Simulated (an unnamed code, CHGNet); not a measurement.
How the lattice parameter a of Zn3P2 (P4₂/nmc, No. 137) moves with the method

No measured value is used here.

```csv
level (code),value (Å)
CHGNet-r²SCAN (CHGNet),7.970
LDA (unnamed code),7.888
PBE (unnamed code),(withheld)
PBE-D3(BJ) (unnamed code),7.989
PBE-D4 (unnamed code),8.003
r²SCAN (unnamed code),8.029
r²SCAN+rVV10 (unnamed code),(withheld)
```

### Question
Complete the blanks.

### Answer

- PBE (unnamed code), value (Å): 8.112
- r²SCAN+rVV10 (unnamed code), value (Å): 7.998

CHGNet-r²SCAN, LDA, PBE, PBE-D3(BJ), PBE-D4, r²SCAN, r²SCAN+rVV10: the relaxation could not lower the start's symmetry, so the cell can be a saddle point above a distorted one. The unnamed code's density-functional and Hartree–Fock values are scalar-relativistic unless marked +SOC, with PAW data made under PBE.

Machine-learned potentials (CHGNet-r²SCAN) are trained on DFT data, which may include these solids.
